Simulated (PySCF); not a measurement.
Identify the unknown among the candidates.

All candidates are C3H3NO.

* Polarisability: 43.1 au [CAM-B3LYP/aug-cc-pVTZ]
* 1H NMR: chemical shifts (computed TMS as zero) by class: 8.56 (1 H), 8.34 (1 H), 6.44 (1 H) ppm [GIAO B97-2/pcSseg-2]
* NMR, other nuclei: isotropic shieldings of nuclei other than C and H, by class: -159 (1 N), -82 (1 O) ppm [GIAO B97-2/pcSseg-2]
* UV, first state: lowest singlet excitation: 6.53 eV (190 nm, f = 0.119) [TDDFT CAM-B3LYP/aug-cc-pVTZ]
* Dipole: 3.06 D [CAM-B3LYP/aug-cc-pVTZ]
* Rotational structure: rotational constants A, B, C: 9.954, 9.762, 4.928 GHz [PBE0-D3(BJ)/def2-TZVP]
* Triplet: lowest triplet excitation (Tamm–Dancoff): 4.35 eV [TDA CAM-B3LYP/aug-cc-pVTZ]
* 13C NMR: chemical shifts (computed TMS as zero) by class: 164.3 (1 C), 154.8 (1 C), 108.1 (1 C) ppm [GIAO B97-2/pcSseg-2]

Gas-phase values; electronic properties from PySCF, density fitting. Levels stand in brackets. Geometry: PBE0-D3(BJ)/def2-TZVP; no solvent, vibrations or thermal averaging. NMR classes are plain means over equivalent atoms (diastereotopic ones count apart unless rotation or inversion swaps them), as if these changed places fast.

Problem. Which candidate is it?
A. `c1cnoc1`
B. `CC(=O)C#N`
C. `C=CN=C=O`
D. `c1cocn1`

Solution. A. It is `c1cnoc1`. Numbering: `[cH:1]1[cH:2][n:3][o:4][cH:5]1`. Its formula, C3H3NO, gives 3 degrees of unsaturation: 1 ring and 2 π bonds in the structure found (Kekulé form). 3 carbons fall into 3 classes; from least to most shielded: aromatic CH next to a ring oxygen [C5] (164.3 ppm), aromatic CH next to a ring nitrogen [C2] (154.8 ppm), aromatic CH carbon [C1] (108.1 ppm). Hydrogen classes from least to most shielded: 1 H on an aromatic CH next to a ring oxygen, C5 (8.56 ppm), 1 H on an aromatic CH next to a ring nitrogen, C2 (8.34 ppm), 1 H on an aromatic CH carbon, C1 (6.44 ppm). The other shieldings belong to: -159 ppm, pyridine-type nitrogen [N3]; -82 ppm, ring oxygen [O4]. The optimised geometry has point group Cs and is an asymmetric top.

The others, at the same levels:
- `C=CN=C=O` fails: its computed 13C shifts are 135.4 (1 C), 132.1 (1 C), 120.1 (1 C) ppm, 1H shifts are 5.67 (1 H), 5.33 (1 H), 5.30 (1 H) ppm and rotational constant A is 22.081 GHz (against 9.954 GHz).
- `CC(=O)C#N` fails: its computed 13C shifts are 183.3 (1 C), 118.9 (1 C), 35.2 (1 C) ppm, 1H shifts are 2.44 (3 H) ppm and smallest rotational constant is 3.038 GHz (against 4.928 GHz).
- `c1cocn1` fails: its computed 13C shifts are 157.2 (1 C), 144.7 (1 C), 135.1 (1 C) ppm, 1H shifts are 7.84 (1 H), 7.78 (1 H), 7.37 (1 H) ppm and dipole moment is 1.58 D (against 3.06 D).

Each candidate is one conformer, not necessarily the lowest. The conformers computed, where there is a choice (atom-mapped SMILES and torsion angles):
- `[CH2:1]=[CH:2][N:3]=[C:4]=[O:5]`: C1–C2–N3–C4 0°

Wall times with 8 atoms in the input: B97-2/pcSseg-2 NMR shielding (4 runs), 8.2 to 26 s each; TDDFT CAM-B3LYP/aug-cc-pVTZ (2 runs), 27 to 38 s each; PBE0-D3(BJ)/def2-TZVP geometry optimisation (3 runs), 48 s to 2 min each. They ran on one thread of various AMD EPYC and Arm Neoverse processors. The times give a sense of scale, and aren't a controlled comparison. The hosts were shared with other jobs, which can slow a run.
